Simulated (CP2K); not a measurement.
# CH2N (SMILES C=[N]) at UPBE/DZVP-MOLOPT-SR-GTH (core potential)

Aim: the energy change on altering one bond length of CH2N at UPBE/DZVP-MOLOPT-SR-GTH (core potential), from 2 runs. 

The results are computed with CP2K 2026.2.

3 further runs of the same task are left out: 3 that didn't finish.

### Step 1. The system as given

CH2N has 4 atoms, charge 0, and is taken as a doublet. As SMILES, `C=[N]`. Geometry: relaxed at PBE0-D4/def2-TZVP.

Bond lengths: C1–N2 1.237 Å, C1–H3 1.099 Å, C1–H4 1.099 Å. Angles: N2–C1–H3 121.4°, N2–C1–H4 121.4°, H3–C1–H4 117.1°.

### Step 2. A single-point energy at UPBE/DZVP-MOLOPT-SR-GTH (core potential)

Input file molecule.inp:

```
&FORCE_EVAL
  METHOD QS
  &DFT
    BASIS_SET_FILE_NAME BASIS_MOLOPT
    POTENTIAL_FILE_NAME GTH_POTENTIALS
    MULTIPLICITY 2
    UNRESTRICTED_KOHN_SHAM T
    # Quickstep
    &QS
      METHOD GPW
      EPS_DEFAULT 1.0E-10
    &END
    &MGRID
      CUTOFF 400
      REL_CUTOFF 50
      NGRIDS 4
    &END
    &POISSON
      PERIODIC NONE
      POISSON_SOLVER MULTIPOLE
    &END
    # self-consistent field
    &SCF
      SCF_GUESS ATOMIC
      EPS_SCF 1.0E-06
      MAX_SCF 50
      &OT
        MINIMIZER DIIS
        PRECONDITIONER FULL_SINGLE_INVERSE
      &END
      &OUTER_SCF
        EPS_SCF 1.0E-06
        MAX_SCF 8
      &END
    &END
    &XC
      &XC_FUNCTIONAL PBE
      &END
    &END
    # extra output
    &PRINT
      &MOMENTS
        PERIODIC F
        REFERENCE COM
        MAX_MOMENT 1
      &END
      &MO_CUBES
        NLUMO 1
        NHOMO -1
        WRITE_CUBE F
      &END
      &HIRSHFELD OFF
      &END
    &END
  &END
  &SUBSYS
    # box in angstrom
    &CELL
      ABC 8.6 8.7 8.3
      PERIODIC NONE
    &END
    &COORD
      UNIT bohr
      C     -0.0257003    -0.0208059    -0.0273443
      N      1.3744734     1.1118582     1.4621945
      H     -1.6458759     0.9218084    -0.9199565
      H      0.2971216    -2.0128607    -0.5148748
    &END
    &TOPOLOGY
      &CENTER_COORDINATES
      &END
    &END
    &KIND C
      BASIS_SET DZVP-MOLOPT-SR-GTH-q4
      POTENTIAL GTH-PBE-q4
    &END
    &KIND N
      BASIS_SET DZVP-MOLOPT-SR-GTH-q5
      POTENTIAL GTH-PBE-q5
    &END
    &KIND H
      BASIS_SET DZVP-MOLOPT-SR-GTH-q1
      POTENTIAL GTH-PBE-q1
    &END
  &END
&END

&GLOBAL
  PROJECT molecule
  RUN_TYPE ENERGY
  PRINT_LEVEL MEDIUM
&END
```

Command:

```sh
OMP_NUM_THREADS=1 cp2k.psmp -i molecule.inp -o molecule.out
```

Output:

```text
CP2K| version string:                                       CP2K version 2026.2
[...]
 GLOBAL| Method name                                                        CP2K
[...]
 GLOBAL| Run type                                                         ENERGY
[...]
 DFT| Spin unrestricted (spin-polarized) Kohn-Sham calculation               UKS
 DFT| Multiplicity                                                             2
[...]
 DFT| Charge                                                                   0
[...]
 FUNCTIONAL| PBE:
 QS| Method:                                                                 GPW
[...]
 QS| Density cutoff [a.u.]:                                                200.0
[...]
 QS| Relative density cutoff [a.u.]:                                        25.0
[...]
                             - Atoms:                                          4
[...]
                             - Spherical basis functions:                     36
[...]
 Number of electrons:                                                          6
[...]
     1 OT DIIS     0.80E-01    0.9     0.11260484       -15.9752587332 -1.60E+01
[...]
    26 OT DIIS     0.80E-01    1.0     0.00000089       -16.7396332705 -8.72E-11
  *** SCF run converged in    26 steps ***
[...]
  Overlap energy of the core charge distribution:               0.00000153567796
  Self energy of the core charge distribution:                -41.00657468424939
  Core Hamiltonian energy:                                     12.28002792036178
  Hartree energy:                                              16.87496712053427
  Exchange-correlation energy:                                 -4.88805516280123
  Total energy:                                               -16.73963327047661
[...]
                     Mulliken Population Analysis
 #  Atom  Element  Kind  Atomic population (alpha,beta) Net charge  Spin moment
       1     C        1         1.944895     2.011973     0.043132    -0.067079
       2     N        2         3.048555     2.148742    -0.197297     0.899813
       3     H        3         0.503268     0.419627     0.077106     0.083641
       4     H        3         0.503282     0.419658     0.077059     0.083624
 # Total charge and spin        6.000000     5.000000     0.000000     1.000000
[...]
  Dipole moment [Debye]
    X= -0.1474407E+01 Y= -0.1193784E+01 Z= -0.1570883E+01  Total=      2.4630605
[...]
 HOMO - LUMO gap [eV] :    4.924476
 ENERGY| Total FORCE_EVAL ( QS ) energy [hartree]            -16.739633270476610
[...]
```

Run time: 27 s. Hardware: 1 thread of Arm Neoverse V2, shared host; peak memory 0.67 GiB.

### Step 3. The distorted shape at the same level

Input file run.inp:

```
&GLOBAL
 PROJECT run
 RUN_TYPE ENERGY
 PRINT_LEVEL MEDIUM
&END

&FORCE_EVAL
 METHOD QUICKSTEP
 &DFT
  BASIS_SET_FILE_NAME BASIS_MOLOPT
  POTENTIAL_FILE_NAME GTH_POTENTIALS
  MULTIPLICITY 2
  SPIN_POLARIZED T
  ! Quickstep
  &QS
   METHOD GPW
   EPS_DEFAULT 1.0E-10
  &END
  &MGRID
   CUTOFF 400
   REL_CUTOFF 50
   NGRIDS 4
  &END
  ! isolated system
  &POISSON
   PERIODIC NONE
   POISSON_SOLVER MULTIPOLE
  &END
  ! self-consistent field
  &SCF
   SCF_GUESS ATOMIC
   EPS_SCF 1.0E-06
   MAX_SCF 40
   &OT
    MINIMIZER CG
    PRECONDITIONER FULL_SINGLE_INVERSE
    LINESEARCH 3PNT
   &END
   &OUTER_SCF
    EPS_SCF 1.0E-06
    MAX_SCF 10
   &END
  &END
  ! exchange and correlation
  &XC
   &XC_FUNCTIONAL PBE
   &END
  &END
  &PRINT
   &MOMENTS
    PERIODIC F
    REFERENCE COM
    MAX_MOMENT 1
   &END
   &MO_CUBES
    NLUMO 3
    NHOMO -1
    WRITE_CUBE F
   &END
   &HIRSHFELD OFF
   &END
  &END
 &END
 &SUBSYS
  ! vacuum box
  &CELL
   ABC 9.5 9.4 9.2
   PERIODIC NONE
  &END
  &COORD
   C      4.363632     4.567746     3.969108
   N      5.993728     5.886404     5.703242
   H      3.506272     5.066556     3.496757
   H      4.534462     3.513596     3.711118
  &END
  &KIND C
   BASIS_SET DZVP-MOLOPT-SR-GTH-q4
   POTENTIAL GTH-PBE-q4
  &END
  &KIND N
   BASIS_SET DZVP-MOLOPT-SR-GTH-q5
   POTENTIAL GTH-PBE-q5
  &END
  &KIND H
   BASIS_SET DZVP-MOLOPT-SR-GTH-q1
   POTENTIAL GTH-PBE-q1
  &END
 &END
&END
```

Command:

```sh
OMP_NUM_THREADS=1 cp2k.psmp -i run.inp -o run.out
```

Output:

```text
CP2K| version string:                                       CP2K version 2026.2
[...]
 GLOBAL| Method name                                                        CP2K
[...]
 GLOBAL| Run type                                                         ENERGY
[...]
 DFT| Spin unrestricted (spin-polarized) Kohn-Sham calculation               UKS
 DFT| Multiplicity                                                             2
[...]
 DFT| Charge                                                                   0
[...]
 FUNCTIONAL| PBE:
 QS| Method:                                                                 GPW
[...]
 QS| Density cutoff [a.u.]:                                                200.0
[...]
 QS| Relative density cutoff [a.u.]:                                        25.0
[...]
                             - Atoms:                                          4
[...]
                             - Spherical basis functions:                     36
[...]
 Number of electrons:                                                          6
[...]
     1 OT CG       0.64E-01    1.4     0.11314616       -15.5979873311 -1.56E+01
[...]
    39 OT CG       0.19E+00    1.4     0.00000066       -16.5000352069 -6.55E-11
  *** SCF run converged in    39 steps ***
[...]
  Overlap energy of the core charge distribution:               0.00000049571114
  Self energy of the core charge distribution:                -41.00657468424939
  Core Hamiltonian energy:                                     11.87958553141106
  Hartree energy:                                              17.38144364055848
  Exchange-correlation energy:                                 -4.75449019031382
  Total energy:                                               -16.50003520688254
[...]
                     Mulliken Population Analysis
 #  Atom  Element  Kind  Atomic population (alpha,beta) Net charge  Spin moment
       1     C        1         1.109311     2.938251    -0.047562    -1.828940
       2     N        2         3.958082     1.094032    -0.052114     2.864050
       3     H        3         0.466304     0.483856     0.049840    -0.017552
       4     H        3         0.466303     0.483861     0.049836    -0.017557
 # Total charge and spin        6.000000     5.000000    -0.000000     1.000000
[...]
  Dipole moment [Debye]
    X= -0.6205508E+00 Y= -0.5032346E+00 Z= -0.6604174E+00  Total=      1.0365710
[...]
 HOMO - LUMO gap [eV] :    2.382887
 ENERGY| Total FORCE_EVAL ( QS ) energy [hartree]            -16.500035206882536
[...]
```

Wall time 6.1 min (1 thread of Arm Neoverse V2, shared host); peak memory 0.92 GiB.

### Step 4. Outcome

At UPBE/DZVP-MOLOPT-SR-GTH (core potential):

```
                                                         quantity         value
                                        first shape: total energy  -16.73963 Eh
                                       first shape: dipole moment        2.46 D
                  first shape: HOMO energy (highest over α and β)      -6.11 eV
                   first shape: LUMO energy (lowest over α and β)      -3.47 eV
                                                first shape: ⟨S²⟩         0.758
                                    distorted shape: total energy  -16.50004 Eh
                                   distorted shape: dipole moment        1.04 D
              distorted shape: HOMO energy (highest over α and β)      -5.78 eV
               distorted shape: LUMO energy (lowest over α and β)      -3.39 eV
                                            distorted shape: ⟨S²⟩         2.509
energy change with the C1–N2 bond stretched from 1.237 to 2.721 Å      6.520 eV
```

What this shows: With the C1–N2 bond stretched from 1.237 to 2.721 Å the energy rises by 6.52 eV (150 kcal/mol). The first shape isn't relaxed at this level, so the change isn't measured from a minimum. ⟨S²⟩ (distorted shape) is 2.51 where a pure doublet has 0.75: the reference is spin-contaminated.
